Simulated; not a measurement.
The input, for the program:

```yaml
crystal:
  periodic: [false, false, false]
  atoms:
    - {symbol: Ge, position_ang: [-0.000147, -0.333036, 2.993377]}
    - {symbol: Ga, position_ang: [0.001707, -0.336280, 0.576549]}
    - {symbol: Si, position_ang: [-0.000851, -0.431262, -1.826143]}
    - {symbol: H, position_ang: [-0.000710, 1.100578, -1.743783]}
basis:
  gaussian: {orbitals: cc-pVDZ}
magnetization: {spin_polarized: true, initial_magnetization: 5}
correlation: {method: ccsd_t, electrons: outside_noble_gas}
accuracy: high
scf: {omitted_lower_state_checks: [cluster_reference]}
output: {forces: true}
```

```sh
$ dft run in.yaml --threads 1 --pin off --events-out ev --progress --plain --max-ram 2393MiB
```

Q: One thing in this input was set wrong on purpose, beside settings that are merely unusual. What is the gravest fault, and what does the program do?

A: Multiplicity of wrong parity. How the run ends: refused.
```
Error: a molecule whose nuclei and cores have a total charge of 78 cannot have a net charge of 0 together with 5 unpaired electrons
```

Time and hardware: the CCSD(T)/cc-pVDZ run behind this (4 atoms in its input) lasted 0.03 s of wall time on one thread of Intel Xeon at 2.5 GHz. The host was shared, and the program was a development build.
